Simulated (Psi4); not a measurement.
# M06-L/aug-cc-pVDZ (density fitting with def2-universal-jkfit, sweep point 3) run of C2H4F2 (1,2-difluoroethane), part 2 of 2

Psi4 1.11. Earlier steps stand in the parts before.

**3. The doublet cation at the same level**

job.py

```python
import psi4

psi4.set_memory('1600 MB')
psi4.set_num_threads(1)
psi4.core.set_output_file('output.dat', False)

molecule = psi4.geometry("""
1 2
F     -2.48001987     1.46561489     1.65163953
C     -0.21873580     1.35315729     0.36509509
C      0.41177132    -1.31540056    -0.33519962
F     -1.16809641    -2.17938335    -2.21636529
H     -0.38017510     2.52815120    -1.32815621
H      1.26658894     2.11263822     1.59088484
H      2.36007896    -1.40306496    -1.02948500
H      0.20860687    -2.56173163     1.30160556
units bohr
symmetry c1
""")

options = {'basis': 'aug-cc-pVDZ', 'reference': 'uks', 'puream': True, 'scf_type': 'df', 'dft_radial_points': 99, 'dft_spherical_points': 590, 'df_basis_scf': 'def2-universal-jkfit', 'maxiter': 100}
psi4.set_options(options)

e_tot, wfn = psi4.energy('m06-l', return_wfn=True)
print(f'm06-l energy: {e_tot:.10f} Eh')
```

Started as:

```bash
$ python job.py
```

output.dat:

```text
=> Loading Basis Set <=

    Name: AUG-CC-PVDZ
    Role: ORBITAL
    Keyword: BASIS

         ---------------------------------------------------------
                                   SCF
                              UKS Reference
                        1 Threads,   1525 MiB Core
         ---------------------------------------------------------

  ==> Geometry <==

    Molecular point group: c1
    Full point group: C1

    Geometry (in Bohr), charge = 1, multiplicity = 2:

       Center              X                  Y                   Z               Mass
    ------------   -----------------  -----------------  -----------------  -----------------
         F           -1.518159457729     1.653808954308     1.800532299316    18.998403162730
         C            0.743124612271     1.541351354308     0.513987859316    12.000000000000
         C            1.373631732271    -1.127206495692    -0.186306850684    12.000000000000
         F           -0.206235997729    -1.991189285692    -2.067472520684    18.998403162730
         H            0.581685312271     2.716345264308    -1.179263440684     1.007825032230
         H            2.228449352271     2.300832284308     1.739777609316     1.007825032230
         H            3.321939372271    -1.214870895692    -0.880592230684     1.007825032230
         H            1.170467282271    -2.373537565692     1.450498329316     1.007825032230

  Running in c1 symmetry.

  Rotational constants: A =      0.58655  B =      0.16734  C =      0.14665 [cm^-1]
  Rotational constants: A =  17584.32771  B =   5016.81768  C =   4396.49837 [MHz]
  Nuclear repulsion =  128.134632075241342

  Charge       = 1
  Multiplicity = 2
  Electrons    = 33
  Nalpha       = 17
  Nbeta        = 16

  ==> Algorithm <==

  SCF Algorithm Type is DF.
  DIIS enabled.
  MOM disabled.
  Fractional occupation disabled.
  Guess Type is SAD.
  Energy threshold   = 1.00e-06
  Density threshold  = 1.00e-06
  Integral threshold = 1.00e-12

  ==> Primary Basis <==

  Basis Set: AUG-CC-PVDZ
    Blend: AUG-CC-PVDZ
    Number of shells: 56
    Number of basis functions: 128
    Number of Cartesian functions: 136
    Spherical Harmonics?: true
    Max angular momentum: 2

  ==> DFT Potential <==

   => LibXC <=

    Version 7.1.2

   => Composite Functional: M06-L <=

    M06-L Meta-GGA XC Functional

    Deriv               =              1
    GGA                 =           TRUE
    Meta                =           TRUE

    Exchange Hybrid     =          FALSE
    MP2 Hybrid          =          FALSE

   => Exchange Functionals <=

    1.0000   XC_MGGA_X_M06_L

   => Correlation Functionals <=

    1.0000   XC_MGGA_C_M06_L

   => LibXC Density Thresholds  <==

    XC_MGGA_C_M06_L:  1.00E-12
    XC_MGGA_X_M06_L:  1.00E-15

   => Molecular Quadrature <=

    Radial Scheme          =       TREUTLER
    Pruning Scheme         =           NONE
    Nuclear Scheme         =       TREUTLER

    Blocking Scheme        =         OCTREE
    BS radius alpha        =              1
    Pruning alpha          =              1
    Radial Points          =             99
    Spherical Points       =            590
    Total Points           =         447181
    Total Blocks           =           3182
    Max Points             =            256
    Max Functions          =            128
    Weights Tolerance      =       1.00E-15

   => Loading Basis Set <=

    Name: DEF2-UNIVERSAL-JKFIT
    Role: JKFIT
    Keyword: DF_BASIS_SCF

  ==> Integral Setup <==

  DFHelper Memory: AOs need 0.050 GiB; user supplied 0.050 GiB.
  SCF_SUBTYPE=INCORE selected. In-core MEM_DF algorithm will be used.
  Using in-core AOs.

  ==> MemDFJK: Density-Fitted J/K Matrices <==

    J tasked:                   Yes
    K tasked:                    No
    wK tasked:                   No
    Memory [MiB]:                51
    Algorithm:                 Core
    Schwarz Cutoff:           1E-12
    Mask sparsity (%):       0.0000
    Fitting Condition:        1E-10

   => Auxiliary Basis Set <=

  Basis Set: DEF2-UNIVERSAL-JKFIT
    Blend: DEF2-UNIVERSAL-JKFIT
    Number of shells: 124
    Number of basis functions: 376
    Number of Cartesian functions: 444
    Spherical Harmonics?: true
    Max angular momentum: 4

  Cached 25.0% of DFT collocation blocks in 0.953 [GiB].

  Minimum eigenvalue in the overlap matrix is 1.3385341269E-04.
  Reciprocal condition number of the overlap matrix is 1.2236342634E-05.
    Using symmetric orthogonalization.

  ==> Pre-Iterations <==

  SCF Guess: Superposition of Atomic Densities via on-the-fly atomic UHF (no occupation information).

   -------------------------
    Irrep   Nso     Nmo
   -------------------------
     A        128     128
   -------------------------
    Total     128     128
   -------------------------

  ==> Iterations <==

                           Total Energy        Delta E     RMS |[F,P]|

   @DF-UKS iter SAD:  -277.73359846884250   -2.77734e+02   0.00000e+00
   @DF-UKS iter   1:  -277.68424965605720    4.93488e-02   4.41514e-03 ADIIS/DIIS
   @DF-UKS iter   2:  -277.35692854687750    3.27321e-01   7.89628e-03 ADIIS/DIIS
   @DF-UKS iter   3:  -277.84120312539011   -4.84275e-01   1.42877e-03 ADIIS/DIIS
   @DF-UKS iter   4:  -277.85123668736679   -1.00336e-02   4.75827e-04 ADIIS/DIIS
   @DF-UKS iter   5:  -277.85275954470575   -1.52286e-03   1.08885e-04 ADIIS/DIIS
   @DF-UKS iter   6:  -277.85287588747252   -1.16343e-04   2.26359e-05 DIIS
   @DF-UKS iter   7:  -277.85287260769974    3.27977e-06   4.27875e-05 DIIS
   @DF-UKS iter   8:  -277.85288411937790   -1.15117e-05   1.83171e-05 DIIS
   @DF-UKS iter   9:  -277.85288749217455   -3.37280e-06   3.45470e-06 DIIS
   @DF-UKS iter  10:  -277.85288777096997   -2.78795e-07   1.87869e-06 DIIS
   @DF-UKS iter  11:  -277.85288781934139   -4.83714e-08   3.22994e-07 DIIS
  Energy and wave function converged.

  ==> Post-Iterations <==

   Electrons on quadrature grid:
      Nalpha   =   17.0000003213 ; deviation = 3.213e-07
      Nbeta    =   16.0000003417 ; deviation = 3.417e-07
      Ntotal   =   33.0000006630 ; deviation = 6.630e-07

   @Spin Contamination Metric:   2.335773838E-03
   @S^2 Expected:                7.500000000E-01
   @S^2 Observed:                7.523357738E-01
   @S   Expected:                5.000000000E-01
   @S   Observed:                5.000000000E-01

    Orbital Energies [Eh]
    ---------------------

    Alpha Occupied:

       1A    -24.843415     2A    -24.843411     3A    -10.444385
       4A    -10.444218     5A     -1.506117     6A     -1.497207
       7A     -1.045219     8A     -0.894161     9A     -0.782248
      10A     -0.777424    11A     -0.772342    12A     -0.722179
      13A     -0.715323    14A     -0.680418    15A     -0.614342
      16A     -0.605338    17A     -0.597888

    Alpha Virtual:

      18A     -0.216082    19A     -0.189110    20A     -0.181109
      21A     -0.151297    22A     -0.139365    23A     -0.137356
      24A     -0.104191    25A     -0.087586    26A     -0.074764
      27A     -0.062050    28A     -0.057149    29A     -0.048410
      30A     -0.043244    31A     -0.030610    32A     -0.027859
      33A     -0.020314    34A     -0.001913    35A      0.014388
      36A      0.025575    37A      0.058437    38A      0.064015
      39A      0.067921    40A      0.072618    41A      0.096202
      42A      0.112603    43A      0.120401    44A      0.143043
      45A      0.160214    46A      0.172168    47A      0.172687
      48A      0.183939    49A      0.200532    50A      0.216210
      51A      0.220073    52A      0.247331    53A      0.266391
      54A      0.281421    55A      0.292494    56A      0.316330
      57A      0.345065    58A      0.369344    59A      0.382655
      60A      0.392583    61A      0.393961    62A      0.418355
      63A      0.421558    64A      0.435253    65A      0.475530
      66A      0.494454    67A      0.512276    68A      0.537199
      69A      0.585604    70A      0.648615    71A      0.702195
      72A      0.718666    73A      0.807063    74A      0.869728
      75A      0.915391    76A      0.916567    77A      0.945211
      78A      0.956191    79A      1.007178    80A      1.025497
      81A      1.090009    82A      1.103341    83A      1.138460
      84A      1.143738    85A      1.212363    86A      1.214763
      87A      1.251596    88A      1.297129    89A      1.299420
      90A      1.359884    91A      1.364290    92A      1.366809
      93A      1.414427    94A      1.417300    95A      1.495043
      96A      1.543221    97A      1.552638    98A      1.554051
      99A      1.620716   100A      1.647817   101A      1.655554
     102A      1.692688   103A      1.721689   104A      1.866420
     105A      1.874165   106A      1.940890   107A      2.052364
     108A      2.063466   109A      2.099942   110A      2.158435
     111A      2.201517   112A      2.329959   113A      2.349873
     114A      2.368027   115A      2.410450   116A      2.436991
     117A      2.988643   118A      3.071625   119A      4.231689
     120A      4.254068   121A      4.284463   122A      4.317682
     123A      4.345350   124A      4.368088   125A      4.394554
     126A      4.407473   127A      4.435485   128A      4.459081

    Beta Occupied:

       1A    -24.833791     2A    -24.833787     3A    -10.441071
       4A    -10.440929     5A     -1.481253     6A     -1.471688
       7A     -1.023084     8A     -0.882077     9A     -0.772893
      10A     -0.766603    11A     -0.741901    12A     -0.710207
      13A     -0.700676    14A     -0.633225    15A     -0.593113
      16A     -0.587028

    Beta Virtual:

      17A     -0.567190    18A     -0.210974    19A     -0.184397
      20A     -0.177464    21A     -0.149008    22A     -0.136319
      23A     -0.136135    24A     -0.098960    25A     -0.083753
      26A     -0.072724    27A     -0.060470    28A     -0.056349
      29A     -0.043295    30A     -0.038887    31A     -0.024862
      32A     -0.023415    33A     -0.015046    34A      0.000698
      35A      0.015798    36A      0.026909    37A      0.060544
      38A      0.067102    39A      0.070321    40A      0.075109
      41A      0.096737    42A      0.118152    43A      0.123109
      44A      0.144588    45A      0.162563    46A      0.174396
      47A      0.174993    48A      0.185290    49A      0.201797
      50A      0.219163    51A      0.220130    52A      0.247522
      53A      0.270231    54A      0.280096    55A      0.293115
      56A      0.317292    57A      0.345319    58A      0.372016
      59A      0.383723    60A      0.393178    61A      0.395453
      62A      0.421930    63A      0.422390    64A      0.436808
      65A      0.475955    66A      0.497463    67A      0.513827
      68A      0.537986    69A      0.586149    70A      0.651041
      71A      0.708223    72A      0.719887    73A      0.812408
      74A      0.876119    75A      0.919970    76A      0.923902
      77A      0.949642    78A      0.964835    79A      1.015789
      80A      1.032712    81A      1.101573    82A      1.113405
      83A      1.147631    84A      1.150014    85A      1.220031
      86A      1.220662    87A      1.258107    88A      1.300018
      89A      1.307222    90A      1.367497    91A      1.368299
      92A      1.372854    93A      1.422938    94A      1.424579
      95A      1.503793    96A      1.552637    97A      1.560999
      98A      1.564154    99A      1.628443   100A      1.656509
     101A      1.663349   102A      1.701786   103A      1.731684
     104A      1.875699   105A      1.880624   106A      1.948650
     107A      2.061443   108A      2.068827   109A      2.110221
     110A      2.163869   111A      2.204065   112A      2.339922
     113A      2.351701   114A      2.374862   115A      2.416157
     116A      2.437504   117A      3.002794   118A      3.086385
     119A      4.266212   120A      4.282764   121A      4.311699
     122A      4.347129   123A      4.375370   124A      4.381015
     125A      4.413011   126A      4.424678   127A      4.451822
     128A      4.491675

    Final Occupation by Irrep:
              A
    DOCC [    16 ]
    SOCC [     1 ]
    NA   [    17 ]
    NB   [    16 ]

  @DF-UKS Final Energy:  -277.85288781934139

   => Energetics <=

    Nuclear Repulsion Energy =            128.1346320752413419
    One-Electron Energy =                -628.0110302119662720
    Two-Electron Energy =                 254.8603597559523450
    DFT Exchange-Correlation Energy =     -32.8368494385688408
    Empirical Dispersion Energy =           0.0000000000000000
    VV10 Nonlocal Energy =                  0.0000000000000000
    Total Energy =                       -277.8528878193413902

  UHF NO Occupations:
  HONO-2 :   15  A 1.9996590
  HONO-1 :   16  A 1.9995852
  HONO-0 :   17  A 1.0000000
  LUNO+0 :   18  A 0.0004148
  LUNO+1 :   19  A 0.0003410
  LUNO+2 :   20  A 0.0000947
  LUNO+3 :   21  A 0.0000693

Computation Completed

Properties will be evaluated at   0.000000,   0.000000,   0.000000 [a0]

Properties computed using the SCF density matrix

 Multipole Moments:

 ------------------------------------------------------------------------------------
     Multipole            Electronic (a.u.)      Nuclear  (a.u.)        Total (a.u.)
 ------------------------------------------------------------------------------------

 L = 1.  Multiply by 2.5417464519 to convert [e a0] to [Debye]
 Dipole X            :         -3.0385767            4.4835203            1.4449436
 Dipole Y            :         -0.5945090            0.8772153            0.2827063
 Dipole Z            :         -0.4703719            0.6940443            0.2236725
 Magnitude           :                                                    1.4892328

 ------------------------------------------------------------------------------------

	total time  =        114 seconds =       1.90 minutes
```

The script printed:

```text
m06-l energy: -277.8528878193 Eh
```

Wall time 1.9 min (1 thread of Intel Xeon at 2.70GHz, shared host); peak memory 1.3 GiB.

**4. Outcome**

What follows sums up all 2 parts.

Level: M06-L/aug-cc-pVDZ (density fitting with def2-universal-jkfit, sweep point 3).

```
                                          quantity          value
                      singlet C2H4F2: total energy  -278.28624 Eh
                     singlet C2H4F2: dipole moment         2.57 D
                       singlet C2H4F2: HOMO energy       -8.16 eV
                       singlet C2H4F2: LUMO energy       -0.25 eV
                     singlet C2H4F2: HOMO–LUMO gap        7.91 eV
                      doublet cation: total energy  -277.85289 Eh
doublet cation: HOMO energy (highest over α and β)      -15.97 eV
 doublet cation: LUMO energy (lowest over α and β)      -15.43 eV
                              doublet cation: ⟨S²⟩          0.752
vertical ionisation energy (to the doublet cation)      11.792 eV
```

What this shows: The vertical ionisation energy comes to 11.79 eV (1138 kJ/mol). The negative HOMO energy of the first species, 8.16 eV, lies 3.63 eV below that difference.
